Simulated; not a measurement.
A rate constant, worked out

An elementary step of BNH$_{4}$O, closed shell (BNH₄O ([NH2][BH][OH]) → BHO ([BH][O]) + NH₃ (still joined by a long B–N bond); B–N, O–H broken or loosened, N–H formed or tightened). The start structure is the reactant molecule, and the electronic barrier above it is 2.116 eV by CCSD(T) at an estimated basis limit (MP2 extrapolated from triple and quadruple zeta, plus CCSD(T) − MP2 in triple zeta). Program: an electronic-structure code. Basis: def2-TZVPP and def2-QZVPP. Cores are frozen in the correlated methods. Extrapolation: Hartree–Fock as exp(−7.88 √X), correlation as X^−2.97. Harmonic wavenumbers at PBE0-D4/def2-TZVP, in cm⁻¹:

Start: 436, 441, 484, 615, 862, 924, 993, 1103, 1224, 1441, 1637, 2625, 3626, 3729, 3879.

Saddle: 1558i, 373, 695, 729, 794, 917, 994, 1030, 1426, 1529, 1556, 2019, 2654, 3524, 3619.

(1) Work out the transition-state-theory rate constant at 500 K from these numbers alone (harmonic vibrations; rotation, path degeneracy and anharmonicity left out), and the Wigner tunnelling factor. Use 1 cm⁻¹ = 1.2398 × 10⁻⁴ eV and k_B = 8.617 × 10⁻⁵ eV/K.

The T1 diagnostic stays at or below 0.018.

## Answers

(1) Zero-point energies, half the sums: start 24019/2 cm⁻¹ = 1.4890 eV; saddle, real modes only, 21859/2 cm⁻¹ = 1.3551 eV.
Barrier with zero-point energy: 2.116 + 1.3551 − 1.4890 = 1.9821 eV.
k_BT = 0.04309 eV, so the barrier is 46.00 k_BT.
Vibrational partition functions from the zero-point level, ln q = −Σ ln(1 − exp(−hν/k_BT)): start 1.456, saddle 1.032.
k = (k_BT/h) exp(ln q‡ − ln q) exp(−E0/k_BT), with log₁₀(k_BT/h in s⁻¹) = 13.02: log₁₀ k = 13.02 + (-0.424 − 46.00)/2.3026 = -7.14, so k ≈ 7 × 10^(-8) s⁻¹.
Wigner factor: 1 + (hν‡/k_BT)²/24 = 1 + (4.48)²/24 = 1.84, too large for this simple formula to be trusted. A change of 1 kcal/mol (0.043 eV) in the barrier would change k by a factor of 2.7 at this temperature.

Labels in which every atom is bracketed show which atoms are joined, not bond orders.

For scale, one of the runs: CCSD(T)/def2-TZVPP, 149 basis functions, launched by `dft run in.yaml --threads 2 --pin off --events-out ev --progress --plain --max-ram 4352MiB`. The run took 14 s on 2 CPU threads of an Arm Neoverse V2 (shared host), with 1 GiB of host memory at its peak.
